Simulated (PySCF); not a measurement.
A rate constant, worked out

An elementary step of CH₄FNOS, singlet (CH₃NOS ([NH2][C]([OH])[S]) + HF → CH₃NOS ([NH2][C]([O])[SH]) + HF; H–O, H–F broken or loosened, H–F, S–H formed or tightened). The start structure is the complex of the reactants, bound by 0.50 eV, and the electronic barrier above it is 0.461 eV by CCSD(T) at an estimated basis limit (MP2 extrapolated from triple and quadruple zeta, plus CCSD(T) − MP2 in triple zeta). PySCF 2.14 with density fitting (its default auxiliary sets; JK sets also for MP2 and CCSD(T)); basis: def2-TZVPP and def2-QZVPP; cores frozen in the correlated methods. Extrapolation: Hartree–Fock as exp(−7.88 √X), correlation as X^−2.97. Harmonic wavenumbers (analytic Hessian with the translational sum rule) at PBE0-D4/def2-TZVP (PySCF 2.14 with density fitting (its default auxiliary sets; JK sets also for MP2 and CCSD(T))), in cm⁻¹:

Start: 91, 195, 253, 337, 425, 514, 553, 666, 692, 779, 843, 950, 1072, 1311, 1442, 1539, 1658, 3037, 3448, 3619, 3761.

Saddle: 1110i, 127, 341, 374, 427, 509, 547, 674, 692, 804, 839, 1105, 1216, 1397, 1410, 1582, 1637, 1745, 1802, 3620, 3757.

(1) Work out the transition-state-theory rate constant at 500 K from these numbers alone (harmonic vibrations; rotation, path degeneracy and anharmonicity left out), and the Wigner tunnelling factor. Use 1 cm⁻¹ = 1.2398 × 10⁻⁴ eV and k_B = 8.617 × 10⁻⁵ eV/K.

T1 diagnostic: at most 0.016.

Answers

(1) Zero-point energies, half the sums: start 27185/2 cm⁻¹ = 1.6853 eV; saddle, real modes only, 24605/2 cm⁻¹ = 1.5253 eV.
Barrier with zero-point energy: 0.461 + 1.5253 − 1.6853 = 0.3010 eV.
k_BT = 0.04309 eV, so the barrier is 6.99 k_BT.
Vibrational partition functions from the zero-point level, ln q = −Σ ln(1 − exp(−hν/k_BT)): start 4.969, saddle 3.552.
k = (k_BT/h) exp(ln q‡ − ln q) exp(−E0/k_BT), with log₁₀(k_BT/h in s⁻¹) = 13.02: log₁₀ k = 13.02 + (-1.417 − 6.99)/2.3026 = 9.37, so k ≈ 2 × 10^(9) s⁻¹.
Wigner factor: 1 + (hν‡/k_BT)²/24 = 1 + (3.19)²/24 = 1.43. A change of 1 kcal/mol (0.043 eV) in the barrier would change k by a factor of 2.7 at this temperature.

Labels in which every atom is bracketed show which atoms are joined, not bond orders.

For scale, one of the runs: CCSD(T)/def2-TZVPP, 222 basis functions, launched by `OMP_NUM_THREADS=4 python run.py`. Hardware: 4 CPU threads of an Arm Neoverse V1, shared host. Wall time 17 min; peak host memory 4.4 GiB.
